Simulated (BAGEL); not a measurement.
# triplet C3H6S2 at 5 levels

Aim: a comparison of 5 runs (UHF/3-21G, ROHF/6-31G*, UHF/6-31G*, ROHF/def2-SVP, UHF/def2-SVP) of triplet C3H6S2. 

The calculation is run with BAGEL 1.2.2.

## (1) The structure to begin with

C3H6S2: 11 atoms, total charge 0, spin state triplet. SMILES of the parent species: `C1CSCS1`. The coordinates come from a PBE0-D4/def2-TZVP relaxation. This is one conformer, not always the lowest. That shape belongs to the parent species and isn't relaxed for this state.

Bond lengths: C1–C2 1.513 Å, C2–S3 1.813 Å, S3–C4 1.822 Å, C1–S5 1.801 Å, C4–S5 1.798 Å, C1–H6 1.092 Å, C1–H7 1.092 Å, C2–H8 1.093 Å, C2–H9 1.091 Å, C4–H10 1.090 Å, C4–H11 1.091 Å. Some angles: C1–C2–S3 108.3°, C2–C1–S5 107.1°, C2–S3–C4 97.3°, S3–C4–S5 109.6°, C1–S5–C4 93.9°, C1–C2–H8 111.4°, C1–C2–H9 110.7°, S3–C2–H8 107.4°, S3–C2–H9 109.8°, C2–C1–H6 111.7°.

## (2) A single-point energy at UHF/3-21G (density fitting with cc-pvqz-jkfit) (run 1)

Input file job.json:

```json
{ "bagel": [

{
  "title": "molecule",
  "basis": "3-21g",
  "df_basis": "cc-pvqz-jkfit",
  "angstrom": true,
  "geometry": [
    { "atom": "C", "xyz": [      -0.884140,       0.667400,       0.338740 ] },
    { "atom": "C", "xyz": [      -0.052770,      -0.244590,       1.214210 ] },
    { "atom": "S", "xyz": [       0.856960,      -1.389600,       0.143020 ] },
    { "atom": "C", "xyz": [       0.834790,      -0.363800,      -1.362210 ] },
    { "atom": "S", "xyz": [       0.194950,       1.270030,      -0.970780 ] },
    { "atom": "H", "xyz": [      -1.248450,       1.536470,       0.891130 ] },
    { "atom": "H", "xyz": [      -1.738290,       0.135820,      -0.086800 ] },
    { "atom": "H", "xyz": [      -0.681680,      -0.845980,       1.875110 ] },
    { "atom": "H", "xyz": [       0.648260,       0.334130,       1.817040 ] },
    { "atom": "H", "xyz": [       1.849710,      -0.244340,      -1.742040 ] },
    { "atom": "H", "xyz": [       0.220690,      -0.855530,      -2.117420 ] }
  ]
},

{ "title": "uhf", "nopen": 2 },

{ "title": "print", "file": "orbitals.molden", "orbitals": true }

]}
```

On the command line:

```
BAGEL_NUM_THREADS=1 BAGEL job.json > job.out
```

The log of the run:

```text
* using 1 threads per process

  ===============================================================
  ===============================================================

  *** Geometry ***

  { "atom" : "C", "xyz" : [     -1.670782,      1.261203,      0.640126 ] },
  { "atom" : "C", "xyz" : [     -0.099721,     -0.462208,      2.294524 ] },
  { "atom" : "S", "xyz" : [      1.619420,     -2.625963,      0.270269 ] },
  { "atom" : "C", "xyz" : [      1.577524,     -0.687482,     -2.574204 ] },
  { "atom" : "S", "xyz" : [      0.368402,      2.400009,     -1.834508 ] },
  { "atom" : "H", "xyz" : [     -2.359229,      2.903507,      1.683992 ] },
  { "atom" : "H", "xyz" : [     -3.284892,      0.256663,     -0.164028 ] },
  { "atom" : "H", "xyz" : [     -1.288189,     -1.598671,      3.543444 ] },
  { "atom" : "H", "xyz" : [      1.225034,      0.631414,      3.433708 ] },
  { "atom" : "H", "xyz" : [      3.495445,     -0.461736,     -3.291978 ] },
  { "atom" : "H", "xyz" : [      0.417044,     -1.616717,     -4.001344 ] },

  Number of auxiliary basis functions:      920

  Since a DF basis is specified, we compute 2- and 3-index integrals:
    o Being stored without compression. Storage requirement is 0.031 GB

  Number of basis functions:       65
  Number of electrons      :       56

    * METHOD: MOLECULE                             1.55

  *** Open-shell HF ***

  === Nuclear Repulsion ===
   295.0106159996

      * DIIS with orbital gradients will be used.

  === UHF iteration (3-21g) ===
      0       -907.25513342          0.01982654           0.49
      1       -907.31240864          0.00546828           0.49
      2       -907.32359934          0.00337412           0.49
      3       -907.33090178          0.00212360           0.48
      4       -907.34120411          0.00188145           0.49
      5       -907.35429395          0.00176728           0.48
[... 21 lines of this table left out ...]
     27       -907.35698770          0.00000002           0.48
     28       -907.35698770          0.00000001           0.48
    * SCF iteration converged.

    * S^2 (UHF) is 2.0168

    * Permanent dipole moment:
           (    0.319832,     0.493530,    -0.607708) a.u.

    * METHOD: UHF                                 14.52

    * METHOD: PRINT                                0.02

  ===============================================================
```

It took 17 s on 1 thread of Arm Neoverse N1, shared host; peak memory 0.16 GiB.

## (3) The energy at ROHF/6-31G(d) (density fitting with cc-pvqz-jkfit, spherical functions) (run 2)

Input file input.json:

```json
{ "bagel": [

{
  "title": "molecule",
  "basis": "6-31gs.json",
  "df_basis": "cc-pvqz-jkfit",
  "angstrom": true,
  "geometry": [
    { "atom": "C", "xyz": [   -0.884140,    0.667400,    0.338740 ] },
    { "atom": "C", "xyz": [   -0.052770,   -0.244590,    1.214210 ] },
    { "atom": "S", "xyz": [    0.856960,   -1.389600,    0.143020 ] },
    { "atom": "C", "xyz": [    0.834790,   -0.363800,   -1.362210 ] },
    { "atom": "S", "xyz": [    0.194950,    1.270030,   -0.970780 ] },
    { "atom": "H", "xyz": [   -1.248450,    1.536470,    0.891130 ] },
    { "atom": "H", "xyz": [   -1.738290,    0.135820,   -0.086800 ] },
    { "atom": "H", "xyz": [   -0.681680,   -0.845980,    1.875110 ] },
    { "atom": "H", "xyz": [    0.648260,    0.334130,    1.817040 ] },
    { "atom": "H", "xyz": [    1.849710,   -0.244340,   -1.742040 ] },
    { "atom": "H", "xyz": [    0.220690,   -0.855530,   -2.117420 ] }
  ]
},
{
  "title": "rohf",
  "nopen": 2
},
{
  "title": "print",
  "file": "orbitals.molden",
  "orbitals": true
}

]}
```

The basis set 6-31G* is read from a file made from the Basis Set Exchange's data (not shown).

On the command line:

```
BAGEL_NUM_THREADS=1 BAGEL input.json > input.out
```

The log of the run:

```text
* using 1 threads per process

  ===============================================================
  ===============================================================

  *** Geometry ***

  { "atom" : "C", "xyz" : [     -1.670782,      1.261203,      0.640126 ] },
  { "atom" : "C", "xyz" : [     -0.099721,     -0.462208,      2.294524 ] },
  { "atom" : "S", "xyz" : [      1.619420,     -2.625963,      0.270269 ] },
  { "atom" : "C", "xyz" : [      1.577524,     -0.687482,     -2.574204 ] },
  { "atom" : "S", "xyz" : [      0.368402,      2.400009,     -1.834508 ] },
  { "atom" : "H", "xyz" : [     -2.359229,      2.903507,      1.683992 ] },
  { "atom" : "H", "xyz" : [     -3.284892,      0.256663,     -0.164028 ] },
  { "atom" : "H", "xyz" : [     -1.288189,     -1.598671,      3.543444 ] },
  { "atom" : "H", "xyz" : [      1.225034,      0.631414,      3.433708 ] },
  { "atom" : "H", "xyz" : [      3.495445,     -0.461736,     -3.291978 ] },
  { "atom" : "H", "xyz" : [      0.417044,     -1.616717,     -4.001344 ] },

  Number of auxiliary basis functions:      920

  Since a DF basis is specified, we compute 2- and 3-index integrals:
    o Being stored without compression. Storage requirement is 0.060 GB

  Number of basis functions:       90
  Number of electrons      :       56

    * METHOD: MOLECULE                             1.85

  *** Open-shell HF ***

  === Nuclear Repulsion ===
   295.0106159996

      * DIIS with orbital gradients will be used.

  === ROHF iteration (6-31gs.json) ===
      0       -911.78778853          0.01956856           0.71
      1       -911.86539833          0.00685038           0.70
      2       -911.88105019          0.00444150           0.70
      3       -911.89207826          0.00195522           0.70
      4       -911.90547337          0.00159666           0.70
      5       -911.91697522          0.00136432           0.70
[... 20 lines of this table left out ...]
     26       -911.92265829          0.00000001           0.70
     27       -911.92265829          0.00000001           0.70
    * SCF iteration converged.

    * S^2 (ROHF) is 2.0000

    * Permanent dipole moment:
           (    0.366797,     0.188307,    -0.365320) a.u.

    * METHOD: ROHF                                20.20

    * METHOD: PRINT                                0.04

  ===============================================================
```

Wall time 23 s (1 thread of Arm Neoverse N1, shared host); peak memory 0.22 GiB.

## (4) The energy at UHF/6-31G(d) (density fitting with cc-pvqz-jkfit, spherical functions) (run 3)

Input file input.json:

```json
{ "bagel": [

{
  "title": "molecule",
  "basis": "6-31gs.json",
  "df_basis": "cc-pvqz-jkfit",
  "angstrom": true,
  "geometry": [
    { "atom": "C", "xyz": [      -0.884140,       0.667400,       0.338740 ] },
    { "atom": "C", "xyz": [      -0.052770,      -0.244590,       1.214210 ] },
    { "atom": "S", "xyz": [       0.856960,      -1.389600,       0.143020 ] },
    { "atom": "C", "xyz": [       0.834790,      -0.363800,      -1.362210 ] },
    { "atom": "S", "xyz": [       0.194950,       1.270030,      -0.970780 ] },
    { "atom": "H", "xyz": [      -1.248450,       1.536470,       0.891130 ] },
    { "atom": "H", "xyz": [      -1.738290,       0.135820,      -0.086800 ] },
    { "atom": "H", "xyz": [      -0.681680,      -0.845980,       1.875110 ] },
    { "atom": "H", "xyz": [       0.648260,       0.334130,       1.817040 ] },
    { "atom": "H", "xyz": [       1.849710,      -0.244340,      -1.742040 ] },
    { "atom": "H", "xyz": [       0.220690,      -0.855530,      -2.117420 ] }
  ]
},

{
  "title": "uhf",
  "nopen": 2
},

{
  "title": "print",
  "file": "orbitals.molden",
  "orbitals": true
}

]}
```

The basis set 6-31G* is read from a file made from the Basis Set Exchange's data (not shown).

On the command line:

```
BAGEL_NUM_THREADS=1 BAGEL input.json > input.out
```

The log of the run:

```text
* using 1 threads per process

  ===============================================================
  ===============================================================

  *** Geometry ***

  { "atom" : "C", "xyz" : [     -1.670782,      1.261203,      0.640126 ] },
  { "atom" : "C", "xyz" : [     -0.099721,     -0.462208,      2.294524 ] },
  { "atom" : "S", "xyz" : [      1.619420,     -2.625963,      0.270269 ] },
  { "atom" : "C", "xyz" : [      1.577524,     -0.687482,     -2.574204 ] },
  { "atom" : "S", "xyz" : [      0.368402,      2.400009,     -1.834508 ] },
  { "atom" : "H", "xyz" : [     -2.359229,      2.903507,      1.683992 ] },
  { "atom" : "H", "xyz" : [     -3.284892,      0.256663,     -0.164028 ] },
  { "atom" : "H", "xyz" : [     -1.288189,     -1.598671,      3.543444 ] },
  { "atom" : "H", "xyz" : [      1.225034,      0.631414,      3.433708 ] },
  { "atom" : "H", "xyz" : [      3.495445,     -0.461736,     -3.291978 ] },
  { "atom" : "H", "xyz" : [      0.417044,     -1.616717,     -4.001344 ] },

  Number of auxiliary basis functions:      920

  Since a DF basis is specified, we compute 2- and 3-index integrals:
    o Being stored without compression. Storage requirement is 0.060 GB

  Number of basis functions:       90
  Number of electrons      :       56

    * METHOD: MOLECULE                             1.85

  *** Open-shell HF ***

  === Nuclear Repulsion ===
   295.0106159996

      * DIIS with orbital gradients will be used.

  === UHF iteration (6-31gs.json) ===
      0       -911.78778853          0.01956856           0.71
      1       -911.87264762          0.00679804           0.70
      2       -911.88975445          0.00428269           0.69
      3       -911.89994430          0.00184038           0.70
      4       -911.91299639          0.00148538           0.70
      5       -911.92450550          0.00119828           0.70
[... 27 lines of this table left out ...]
     33       -911.92893400          0.00000001           0.70
     34       -911.92893400          0.00000001           0.70
    * SCF iteration converged.

    * S^2 (UHF) is 2.0221

    * Permanent dipole moment:
           (    0.359866,     0.230184,    -0.397635) a.u.

    * METHOD: UHF                                 25.85

    * METHOD: PRINT                                0.03

  ===============================================================
```

Wall time 28 s (1 thread of Arm Neoverse N1, shared host); peak memory 0.22 GiB.

Run 4 isn't shown in full; the table further down has it.

## (5) A single-point energy at UHF/def2-SVP (density fitting with cc-pvqz-jkfit) (run 5)

job.json: that of step 2 with these lines changed.

```diff
@@ -4,3 +4,3 @@
   "title": "molecule",
-  "basis": "3-21g",
+  "basis": "svp",
   "df_basis": "cc-pvqz-jkfit",
@@ -22,5 +22,12 @@
 
-{ "title": "uhf", "nopen": 2 },
+{
+  "title": "uhf",
+  "nopen": 2
+},
 
-{ "title": "print", "file": "orbitals.molden", "orbitals": true }
+{
+  "title": "print",
+  "file": "orbitals.molden",
+  "orbitals": true
+}
```

On the command line:

```
BAGEL_NUM_THREADS=1 BAGEL job.json > job.out
```

The log of the run:

```text
* using 1 threads per process

  ===============================================================
  ===============================================================

  *** Geometry ***

  { "atom" : "C", "xyz" : [     -1.670782,      1.261203,      0.640126 ] },
  { "atom" : "C", "xyz" : [     -0.099721,     -0.462208,      2.294524 ] },
  { "atom" : "S", "xyz" : [      1.619420,     -2.625963,      0.270269 ] },
  { "atom" : "C", "xyz" : [      1.577524,     -0.687482,     -2.574204 ] },
  { "atom" : "S", "xyz" : [      0.368402,      2.400009,     -1.834508 ] },
  { "atom" : "H", "xyz" : [     -2.359229,      2.903507,      1.683992 ] },
  { "atom" : "H", "xyz" : [     -3.284892,      0.256663,     -0.164028 ] },
  { "atom" : "H", "xyz" : [     -1.288189,     -1.598671,      3.543444 ] },
  { "atom" : "H", "xyz" : [      1.225034,      0.631414,      3.433708 ] },
  { "atom" : "H", "xyz" : [      3.495445,     -0.461736,     -3.291978 ] },
  { "atom" : "H", "xyz" : [      0.417044,     -1.616717,     -4.001344 ] },

  Number of auxiliary basis functions:      920

  Since a DF basis is specified, we compute 2- and 3-index integrals:
    o Being stored without compression. Storage requirement is 0.086 GB

  Number of basis functions:      108
  Number of electrons      :       56

    * METHOD: MOLECULE                             1.85

  *** Open-shell HF ***

  === Nuclear Repulsion ===
   295.0106159996

      * DIIS with orbital gradients will be used.

  === UHF iteration (svp) ===
      0       -911.45171090          0.01892792           0.87
      1       -911.55111126          0.00886118           0.86
      2       -911.57206458          0.00542251           0.86
      3       -911.58403628          0.00162964           0.87
      4       -911.59692337          0.00136725           0.86
      5       -911.60631424          0.00106719           0.86
[... 26 lines of this table left out ...]
     32       -911.61506968          0.00000001           0.87
     33       -911.61506968          0.00000001           0.87
    * SCF iteration converged.

    * S^2 (UHF) is 2.0237

    * Permanent dipole moment:
           (    0.261000,     0.411015,    -0.466964) a.u.

    * METHOD: UHF                                 30.18

    * METHOD: PRINT                                0.05

  ===============================================================
```

Run time: 32 s. Hardware: 1 thread of Arm Neoverse N1, shared host; peak memory 0.27 GiB.

## (6) The series

| run | level | energy (Eh) | dipole moment (D) | ⟨S²⟩ | wall time |
| --- | --- | --- | --- | --- | --- |
| 1 | UHF/3-21G (density fitting with cc-pvqz-jkfit) | -907.356988 | 2.15 | 2.017 | 17 s |
| 2 | ROHF/6-31G* (density fitting with cc-pvqz-jkfit, spherical functions) | -911.922658 | 1.40 | 2.000 | 23 s |
| 3 | UHF/6-31G* (density fitting with cc-pvqz-jkfit, spherical functions) | -911.928934 | 1.48 | 2.022 | 28 s |
| 4 | ROHF/def2-SVP (density fitting with cc-pvqz-jkfit) | -911.608271 | 1.60 | 2.000 | 28 s |
| 5 | UHF/def2-SVP (density fitting with cc-pvqz-jkfit) | -911.615070 | 1.71 | 2.024 | 32 s |

## (7) Results

| quantity | value |
| --- | --- |
| run 5: total energy | -911.61507 Eh |
| run 5: dipole moment | 1.71 D |
| run 5: ⟨S²⟩ | 2.024 |

In words: The dipole moment (its size) runs from 1.40 D (ROHF/6-31G*) to 2.15 D (UHF/3-21G). The two ends differ in method and basis. All runs together took 2.1 min, the longest 32 s.
